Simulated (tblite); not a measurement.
# C2H3F2S− (SMILES FC(F)C[S-]) at 3 levels

We compute a comparison of 3 runs (GFN1-xTB, GFN2-xTB, IPEA1-xTB) of C2H3F2S−. 

The calculation is run with tblite 0.8.0.

4 further runs of the same task are left out: 4 set aside as unsound or not needed.

## 1. Starting point

C2H3F2S− has 8 atoms, charge -1, and is taken as a singlet. As SMILES, `FC(F)C[S-]`. The C4–S5 distance was set to 3.248 Å, away from the relaxed value. At this shape a bond of the SMILES string is far longer than usual.

Bond lengths: F1–C2 1.361 Å, C2–F3 1.386 Å, C2–C4 1.510 Å, C2–H6 1.098 Å, C4–H7 1.097 Å, C4–H8 1.096 Å. Angles: F1–C2–F3 103.5°, F1–C2–C4 113.2°, F3–C2–C4 112.5°, F1–C2–H6 107.9°, F3–C2–H6 107.0°, C4–C2–H6 112.1°, C2–C4–H7 107.8°, C2–C4–H8 109.6°, H7–C4–H8 109.0°.

## 2. Energy and gradient at GFN1-xTB (run 1)

File start.xyz:

```xyz
8

F      0.015379    -1.474961     2.120581
C      0.824279    -1.299151     1.040451
F      1.787679    -2.284451     1.192921
C      0.091809    -1.405801    -0.275449
S     -0.927060     1.538900    -1.190980
H      1.332439    -0.332141     1.153011
H      0.794159    -1.802541    -1.018919
H     -0.748891    -2.101111    -0.173319
```

File xtb_job.py:

```python
"""GFN1-xTB energy and gradient with ASE"""
import json
import numpy as np
from ase.io import read
from tblite.ase import TBLite
from ase.units import kJ, mol as mol_
from ase.units import Debye

atoms = read("start.xyz")
start = atoms.get_positions()

atoms.calc = TBLite(method="GFN1-xTB", charge=-1, accuracy=0.1)
print(f"Energy: {atoms.get_potential_energy() / (kJ / mol_):.6f} kJ/mol")
print(f"Dipole: {np.linalg.norm(atoms.get_dipole_moment()) / Debye:.4f} D")
print("Charges:", np.round(atoms.get_charges(), 4))
print("Forces (eV/angstrom):")
for a, F in zip(atoms, atoms.get_forces()):
    print(f"{a.symbol:<2} {F[0]:11.6f} {F[1]:11.6f} {F[2]:11.6f}")
json.dump(dict(energy=atoms.get_potential_energy(), forces=atoms.get_forces().tolist(), dipole=atoms.get_dipole_moment().tolist(), charges=atoms.get_charges().tolist(),
               symbols=atoms.get_chemical_symbols(), start=start.tolist(), final=atoms.positions.tolist()), open("results.json", "w"))
```

On the command line:

```bash
python xtb_job.py
```

What it wrote:

```text
------------------------------------------------------------
  cycle        total energy    energy error   density error
------------------------------------------------------------
      1     -19.24497347014  -1.9317472E+01   6.5096820E-01
      2     -19.79919850160  -5.5422503E-01   5.4120323E-01
      3     -19.82843437108  -2.9235869E-02   3.6253105E-01
      4     -19.38792268420   4.4051169E-01   5.2405881E-01
      5     -19.85695288630  -4.6903020E-01   1.4280218E-01
      6     -19.89187171972  -3.4918833E-02   5.9642413E-03
      7     -19.88851901175   3.3527080E-03   3.9076239E-02
      8     -19.88969382768  -1.1748159E-03   3.1829416E-02
      9     -19.89190741340  -2.2135857E-03   2.0403387E-03
     10     -19.89187323147   3.4181921E-05   4.4469737E-03
     11     -19.89191342967  -4.0198192E-05   1.2640325E-03
     12     -19.89191656023  -3.1305644E-06   4.9064528E-04
     13     -19.89191703129  -4.7106017E-07   1.4177775E-04
     14     -19.89191706772  -3.6433217E-08   6.8069309E-05
     15     -19.89191707772  -9.9967004E-09   1.0200242E-05
     16     -19.89191707795  -2.2966873E-10   1.0877819E-06
------------------------------------------------------------

 total:                                   0.015 sec
Energy: -52226.221102 kJ/mol
Dipole: 1.9029 D
Charges: [-0.3137  0.4452 -0.3374 -0.3166 -0.4672 -0.0053 -0.0038 -0.0012]
Forces (eV/angstrom):
F    -0.237038    0.161096    0.119669
C    -0.758822    0.257757   -1.160392
F     0.391039   -0.147809   -0.062648
C     0.255004    0.064905    0.693121
S     0.327118   -0.887197    0.276293
H     0.199618   -0.017796    0.246081
H    -0.179868    0.330184   -0.016408
H     0.002949    0.238861   -0.095716
```

It took 1.7 s on 1 thread of Intel Xeon at 2.50GHz (Skylake/Cascade Lake), shared host; peak memory 0.09 GiB.

## 3. Energy and forces at GFN2-xTB (run 2)

File run.py:

```python
import json
import numpy as np
from ase import Atom, Atoms
from tblite.ase import TBLite
from ase.units import kJ, mol as mol_
from ase.units import Debye

atoms = Atoms([
    Atom("F", (0.015379, -1.474961, 2.120581)),
    Atom("C", (0.824279, -1.299151, 1.040451)),
    Atom("F", (1.787679, -2.284451, 1.192921)),
    Atom("C", (0.091809, -1.405801, -0.275449)),
    Atom("S", (-0.927060, 1.538900, -1.190980)),
    Atom("H", (1.332439, -0.332141, 1.153011)),
    Atom("H", (0.794159, -1.802541, -1.018919)),
    Atom("H", (-0.748891, -2.101111, -0.173319)),
])
start = atoms.get_positions()

atoms.calc = TBLite(method="GFN2-xTB", charge=-1, accuracy=0.1)
print(f"Energy: {atoms.get_potential_energy() / (kJ / mol_):.6f} kJ/mol")
print(f"Dipole: {np.linalg.norm(atoms.get_dipole_moment()) / Debye:.4f} D")
print("Charges:", np.round(atoms.get_charges(), 4))
print("Forces (eV/angstrom):")
for a, F in zip(atoms, atoms.get_forces()):
    print(f"{a.symbol:<2} {F[0]:11.6f} {F[1]:11.6f} {F[2]:11.6f}")
json.dump(dict(energy=atoms.get_potential_energy(), forces=atoms.get_forces().tolist(), dipole=atoms.get_dipole_moment().tolist(), charges=atoms.get_charges().tolist(),
               symbols=atoms.get_chemical_symbols(), start=start.tolist(), final=atoms.positions.tolist()), open("results.json", "w"))
```

On the command line:

```bash
python run.py
```

What it wrote:

```text
------------------------------------------------------------
  cycle        total energy    energy error   density error
------------------------------------------------------------
      1     -17.80581702268  -1.7884889E+01   3.4991568E-01
      2     -18.30860745002  -5.0279043E-01   2.3952575E-01
      3     -18.53282882020  -2.2422137E-01   3.2626421E-01
      4     -18.59053436825  -5.7705548E-02   2.2535160E-01
      5     -18.50451228041   8.6022088E-02   2.4504347E-01
      6     -18.46317818403   4.1334096E-02   1.3091495E-01
      7     -18.48087451532  -1.7696331E-02   2.6818252E-01
      8     -18.49517394856  -1.4299433E-02   2.3958047E-01
      9     -18.54576422823  -5.0590280E-02   1.1109187E-01
     10     -18.57202994695  -2.6265719E-02   8.8665185E-02
     11     -18.61931178787  -4.7281841E-02   5.3411925E-02
     12     -18.55457277418   6.4739014E-02   1.5969523E-01
     13     -18.47563437798   7.8938396E-02   1.2927348E-01
     14     -18.61263797212  -1.3700359E-01   4.3439531E-02
     15     -18.62770836281  -1.5070391E-02   2.3887921E-02
     16     -18.62840891276  -7.0054995E-04   1.6251182E-02
     17     -18.62872896448  -3.2005172E-04   7.6282405E-03
     18     -18.62881349592  -8.4531437E-05   5.0165588E-03
     19     -18.62886412621  -5.0630292E-05   7.5410401E-04
     20     -18.62884113569   2.2990522E-05   1.9779461E-03
     21     -18.62886439306  -2.3257371E-05   2.9534415E-04
     22     -18.62886360755   7.8550754E-07   3.3191498E-04
     23     -18.62886446536  -8.5781157E-07   1.1314639E-04
     24     -18.62886449276  -2.7397810E-08   8.2345770E-06
     25     -18.62886449275   7.8976825E-12   4.8729941E-06
     26     -18.62886449270   5.4900084E-11   4.0482913E-06
     27     -18.62886449279  -8.6568974E-11   4.3640076E-07
------------------------------------------------------------

 total:                                   0.020 sec
Energy: -48910.076996 kJ/mol
Dipole: 2.7742 D
Charges: [-0.257   0.3056 -0.2838 -0.1703 -0.625   0.0324 -0.0032  0.0013]
Forces (eV/angstrom):
F    -0.098356    0.055515    0.113991
C    -0.781137    0.453929   -1.028291
F     0.334085   -0.194098    0.085577
C     0.471095   -0.799065    0.693279
S     0.216713   -0.558686    0.175992
H     0.158938   -0.001683    0.134619
H    -0.280968    0.567659   -0.036128
H    -0.020369    0.476428   -0.139039
```

It took 0.51 s on 1 thread of Intel Xeon at 2.50GHz (Skylake/Cascade Lake), shared host.

## 4. Energy and gradient at IPEA1-xTB (run 3)

File geom.xyz:

```xyz
8

F      0.015379    -1.474961     2.120581
C      0.824279    -1.299151     1.040451
F      1.787679    -2.284451     1.192921
C      0.091809    -1.405801    -0.275449
S     -0.927060     1.538900    -1.190980
H      1.332439    -0.332141     1.153011
H      0.794159    -1.802541    -1.018919
H     -0.748891    -2.101111    -0.173319
```

File calc.py:

```python
"""IPEA1-xTB energy and gradient"""
import json
import numpy as np
from tblite.interface import Calculator
from tblite.interface import symbols_to_numbers

symbols = list(map(str, np.loadtxt("geom.xyz", skiprows=2, usecols=0, dtype=str, ndmin=1)))
numbers = np.array(symbols_to_numbers(symbols))
positions = np.loadtxt("geom.xyz", skiprows=2, usecols=(1, 2, 3), ndmin=2) / 0.529177210903

calc = Calculator("IPEA1-xTB", numbers, positions, charge=-1, uhf=0)
calc.set("accuracy", 0.1)
calc.add("spin-polarization", 1.0)
sp = calc.singlepoint()

print(f"E(total): {sp.get('energy') * 2625.4996:.8f} kJ/mol")
eps = np.atleast_2d(sp.get("orbital-energies")) * 27.211386
occ = np.atleast_2d(sp.get("orbital-occupations"))
filled = occ.sum(axis=0) if eps.shape[0] == 1 else occ[0]
homo = np.nonzero(filled > 0.5)[0].max()
print("  MO   occupation   energy/eV")
for i in range(max(0, homo - 4), min(eps.shape[1], homo + 5)):
    print(f"{i + 1:4d} {filled[i]:10.4f} {eps[0, i]:12.4f}")
mu = sp.get("dipole") * 2.541746
print(f"dipole: {np.linalg.norm(mu):.4f} D, components " + " ".join(f"{c:.4f}" for c in mu))
q = sp.get("charges")
g = sp.get("gradient")
print("atom     charge      dE/dx        dE/dy        dE/dz   (Eh/bohr)")
for i, s in enumerate(symbols):
    print(f"{s:<2}{i + 1:<3} {q[i]:9.4f} {g[i, 0]:12.7f} {g[i, 1]:12.7f} {g[i, 2]:12.7f}")
print(f"gradient norm {np.linalg.norm(g):.6f} Eh/bohr")
out = {k: np.asarray(sp.get(k)).tolist() for k in ("energy", "gradient", "charges", "dipole", "orbital-energies", "orbital-occupations")}
out.update(symbols=symbols, positions=(positions * 0.529177210903).tolist())
json.dump(out, open("results.json", "w"))
```

On the command line:

```bash
python calc.py
```

What it wrote:

```text
------------------------------------------------------------
  cycle        total energy    energy error   density error
------------------------------------------------------------
      1     -20.41434241505  -2.0518432E+01   4.0010687E-01
      2     -20.50202936085  -8.7686946E-02   4.1046364E-01
      3     -21.09486201918  -5.9283266E-01   1.5192081E-01
      4     -20.91901732245   1.7584470E-01   2.1556994E-01
      5     -21.06840365765  -1.4938634E-01   1.1625005E-01
      6     -20.83162605081   2.3677761E-01   2.3227170E-01
      7     -21.13933630476  -3.0771025E-01   1.4565939E-02
      8     -21.12929410328   1.0042201E-02   4.3913806E-02
      9     -21.14038370514  -1.1089602E-02   3.8756365E-03
     10     -21.14041612251  -3.2417366E-05   2.8348640E-03
     11     -21.14038869247   2.7430033E-05   3.4100924E-03
     12     -21.14045309954  -6.4407069E-05   9.4789441E-04
     13     -21.14045844631  -5.3467650E-06   3.8950108E-05
     14     -21.14045845062  -4.3093671E-09   2.7073645E-05
     15     -21.14045845475  -4.1274149E-09   2.3522181E-06
     16     -21.14045845471   3.8259174E-11   3.4353198E-06
     17     -21.14045845477  -6.7984729E-11   4.8552004E-07
------------------------------------------------------------

 total:                                   0.031 sec
E(total): -55504.26521683 kJ/mol
  MO   occupation   energy/eV
  12     1.0000     -10.6570
  13     1.0000      -9.7226
  14     1.0000      -6.4885
  15     0.9982      -5.9353
  16     0.9975      -5.9276
  17     0.0043      -5.6320
  18     0.0000      -2.6693
  19     0.0000       3.9386
  20     0.0000       5.1509
dipole: 3.0066 D, components 2.3413 -1.3146 1.3528
atom     charge      dE/dx        dE/dy        dE/dz   (Eh/bohr)
F 1     -0.2219    0.0101637   -0.0044743   -0.0024157
C 2      0.2023    0.0065112   -0.0200113    0.0112281
F 3     -0.2345   -0.0091369    0.0059404    0.0065242
C 4     -0.0896   -0.0054041    0.0104380   -0.0107351
S 5     -0.6727   -0.0088485    0.0249505   -0.0080532
H 6      0.0364   -0.0010300    0.0053545   -0.0034202
H 7     -0.0093    0.0066757   -0.0117793    0.0023475
H 8     -0.0107    0.0010689   -0.0104185    0.0045244
gradient norm 0.047317 Eh/bohr
```

Run time: 0.43 s. Hardware: 1 thread of Intel Xeon at 2.50GHz (Skylake/Cascade Lake), shared host.

## 5. Overview of the runs

```csv
run,level,spin polarization,energy (Eh),largest force (eV/Å),wall time
1,GFN1-xTB,–,-19.891917,1.410,1.7 s
2,GFN2-xTB,–,-18.628864,1.369,0.51 s
3,IPEA1-xTB,1,-21.140458,1.423,0.43 s
```

## 6. Outcome

```
                       quantity         value
            run 3: total energy  -21.14046 Eh
             run 3: HOMO energy      -5.93 eV
             run 3: LUMO energy      -5.63 eV
           run 3: HOMO–LUMO gap       0.30 eV
run 3: largest force on an atom    1.423 eV/Å
```

In words: Force-field and semi-empirical energies have zeros of their own, so their totals don't compare. All runs together took 2.6 s, the longest 1.7 s.
